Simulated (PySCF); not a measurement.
Gas-phase reaction: AlH3 + 3 C5H6 (cyclopentadiene) → AlH + 5 C3H4 (cyclic)

Computed with PySCF and rigid-rotor harmonic-oscillator thermochemistry at 1 bar. † marks an energy on the PBE0/def2-TZVP geometry and frequencies; other levels use their own. All species are closed-shell singlets. AlH3: computed as isolated molecules; such fragments, hydroxides, amides, oligomers or adducts are transient or little studied in the gas.

r2SCAN/def2-TZVP† gives ΔH°(298 K) = 1152 kJ.

Q: What do PBE0/def2-QZVP†, ωB97M-V/def2-TZVP†, PBE/def2-SVP give?

A: PBE0/def2-QZVP†: 1121 kJ; ωB97M-V/def2-TZVP†: 1114 kJ; PBE/def2-SVP: 1103 kJ. For scale, ΔH°(298 K) is 1152 kJ at this level, 1114 kJ at ωB97M-V/def2-TZVP†, and runs from 1034 to 1313 kJ over the 19 levels computed.
